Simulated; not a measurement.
Consider the substitution at a C–C bond: `CC(=S)CF` + NH₃ → `NC(=S)CF` + CH₄.

Gas-phase electronic energies from the program, PBE0-D4/def2-TZVP geometries. CCSD(T)/CBS is the MP2 limit (def2-TZVPP, def2-QZVPP) plus CCSD(T) − MP2 in def2-TZVPP, frozen cores. This one scheme is used for every species. DFT in def2-TZVPP. Each species was taken in one conformer, which may not be the lowest.

**Question.** Is it downhill or uphill in electronic energy at CCSD(T)/CBS, and by how much? (An estimate is asked.)

**Answer.** Computed: Downhill: ΔE = -12.6 kcal/mol.

**Question.** What do these levels give: r2SCAN0, CCSD(T)/def2-SVP, HF/def2-TZVPP, SCS-MP2/def2-TZVPP, CCSD(T)/def2-TZVPP, MP2/CBS(def2)? (Estimate.)

**Answer.** The program gave: r2SCAN0 -16.8, CCSD(T)/def2-SVP -15.1, HF/def2-TZVPP -15.9, SCS-MP2/def2-TZVPP -13.1, CCSD(T)/def2-TZVPP -12.8, MP2/CBS(def2) -13.2 kcal/mol.

Largest T1 diagnostic among the species: 0.016.

At CCSD(T), def2-SVP lies −2.5 kcal/mol from the extrapolated value and def2-TZVPP −0.2 kcal/mol. In def2-TZVPP, CCSD(T) changes the Hartree–Fock value by +3.0 kcal/mol (the triples alone add +0.0 kcal/mol) and MP2 changes it by +2.4 kcal/mol. Leaving LDA and LC-ωPBE aside and taking each functional with its dispersion term where it has one, the values, not all of them listed here, spread over 2.3 kcal/mol, from r2SCAN-D4 to ωB97M-V. LDA lies −1.8 kcal/mol from PBE without D4.

Wall times of runs on species here (4 to 10 atoms): PBE0-D4/def2-TZVPP single point (4 runs), 0.25 to 3.8 s each; r2SCAN-D4/def2-TZVPP single point (4 runs), 0.6 to 7 s each; PBE0-D4/def2-TZVP relaxation (4 runs), 0.85 to 34 s each; PBE0-D4/def2-TZVP vibrational analysis (4 runs), 1.7 s to 3 min each. They ran on 2 to 4 threads of various AMD EPYC and Arm Neoverse processors (where recorded). Some hosts were shared with other jobs. The program was a development build.
